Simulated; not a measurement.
Zinc-blende CuBr was calculated with B3LYP (VWN-RPA form) (plane waves, PAW).

Numerical settings: plane-wave cutoff 460 eV, 8×8×8 k mesh, Fermi–Dirac smearing 0.01 eV, no spin polarisation, scalar-relativistic PAW data made under PBE.

On both sides of the equilibrium volume: at 24.141 Å³/atom the pressure is 1.34 GPa and the direct gap at Γ 2.382 eV; at 25.598 Å³/atom they are -0.80 GPa and 2.326 eV. The fitted bulk modulus is 35.5 GPa.

**Question.** Work out the volume deformation potential of this gap and its pressure coefficient, in two ways.

**Answer.** a_V = dE_g/d ln V = (2.326 − 2.382)/ln(25.598/24.141) = -0.96 eV. Since dP = −B d ln V, dE_g/dP = −a_V/B = 27 meV/GPa. Straight from the pressures: (2.382 − 2.326)/(1.34 − (-0.80)) = 26 meV/GPa. At this level and over this range the gap at Γ widens under pressure.

Spin–orbit coupling is not included.

The program is a code for electronic structure.
